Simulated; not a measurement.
in.yaml

```yaml
crystal:
  periodic: [false, false, false]
  atoms:
    - {symbol: S, position_ang: [0.300000, 0.000000, 2.019300]}
    - {symbol: Br, position_ang: [0.000000, 0.000000, 2.019300]}
basis:
  gaussian: {orbitals: cc-pVDZ}
total_charge: 1
magnetization: {spin_polarized: false, initial_magnetization: 2}
correlation: {method: sc_nevpt2, electrons: valence, active_space: {window: {electrons: 18, orbitals: 10}, states: [{multiplicity: 3, weights: [1, 1, 1]}], root: 2}}
accuracy: high
```

```sh
$ dft run in.yaml --threads 1 --pin off --events-out ev --progress --plain --max-ram 2393MiB
```

Question: One thing in this input was set wrong on purpose, beside settings that are merely unusual. What is the gravest fault, and what does the program do?

Answer: Atoms on top of each other. How the run ends: converged.
```
797 factors; integrals over basis functions are off by at most 4.5e-9 eV
mean field evaluation 1: about -76068.4801 eV, gradient 9.1e1 eV
mean field evaluation 2: about -76072.7716 eV, gradient 9.2e1 eV
mean field evaluation 4: about -76077.8667 eV, gradient 1.8e0 eV
mean field evaluation 8: about -76077.8744 eV, gradient 1.3e-1 eV
mean field evaluation 16: about -76077.8745 eV, gradient 1.7e-8 eV
mean field evaluation 32: about -76077.4191 eV, gradient 4.0e-1 eV
mean field evaluation 64: about -76077.4851 eV, gradient 2.6e-8 eV
mean field evaluation 96: about -76076.9019 eV, gradient 1.5e1 eV
mean field evaluation 128: about -76077.4851 eV, gradient 1.0e-3 eV
mean field evaluation 160: about -76072.4144 eV, gradient 9.2e1 eV
mean field -76077.87454637 eV, -2795.8103221437 hartree, gradient 1.8e-8 eV, S^2 2.000000; 15 other end points of the search recorded, 0 dependent functions left out
reference -76077.87454637 eV, -2795.8103221437 hartree; 26, 24 occupied and 19, 21 virtual orbitals, 797 factors
state -76077.57876893 eV, -2795.7994525230 hartree
state -76077.31673306 eV, -2795.7898228826 hartree
state -76077.31671821 eV, -2795.7898223367 hartree
state -76077.57876893 eV, -2795.7994525230 hartree; corrected -76080.64765052 eV, -2795.9122318415 hartree
state -76077.31671821 eV, -2795.7898223367 hartree; corrected -76080.15672024 eV, -2795.8941904864 hartree
state -76077.31673306 eV, -2795.7898228826 hartree; corrected -76080.14506853 eV, -2795.8937622940 hartree
WARN: 5 active orbitals are nearly empty or full. The corrections depend on them more than the energy does, and are more stable in an active space without them
Total energy: -76080.14506853 eV, -2795.8937622940 hartree
```

Timing: the calculation behind this (2 atoms in its input) took 67 s (wall time) on one thread of AMD EPYC. The host was shared with other jobs. The program was a development build.
